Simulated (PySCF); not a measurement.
The aim was a calculation of H4Si, charge -1, doublet, at the geometry of the source list (a state made from the parent by changing its charge; the spin is typed, not shown lowest) (in this run its highest filled SCF level lies above zero, so its values depend strongly on the basis, on diffuse functions most of all) with DF-MP2/cc-pVTZ (PySCF).

The PySCF input:
```python
from pyscf import gto, scf, mp

mol = gto.M(
    atom='''
Si   -0.00240000   -0.00080000   -0.00180000
H    -0.17020000    1.20850000   -0.80180000
H    -0.74450000    0.14020000    1.24880000
H     1.41490000   -0.18880000    0.29750000
H    -0.49780000   -1.15900000   -0.74270000
''',
    basis='cc-pvtz',
    charge=-1,
    spin=1,
    verbose=3,
)

mf = scf.UHF(mol)
mf = mf.density_fit(auxbasis='def2-universal-jkfit')
mf.kernel()

pt = mp.MP2(mf, frozen=[1, 2, 3, 4, 5])
pt.kernel()
print('E(MP2) = %.10f' % pt.e_tot)
```

It wrote (shortened):

```
converged SCF energy = -291.117467511515  <S^2> = 0.75744991  2S+1 = 2.0074361
E(DFUMP2) = -291.221551801001  E_corr = -0.10408428948529
E(SCS-DFUMP2) = -291.228478774468  E_corr = -0.111011262952451
E(MP2) = -291.2215518010
```

**Question.** Diagnose this run.

**Answer.** The frozen orbitals were listed from 1, but PySCF counts from 0. The run ends without an error, but with the wrong result: -291.22155 Eh against -291.27663 Eh for the correct input (34.56 kcal/mol). Signs: MP2 correlation energy -0.1041 Eh in place of -0.1592 Eh. Mend: frozen=5.
```diff
-pt = mp.MP2(mf, frozen=[1, 2, 3, 4, 5])
+pt = mp.MP2(mf, frozen=5)
 pt.kernel()
```
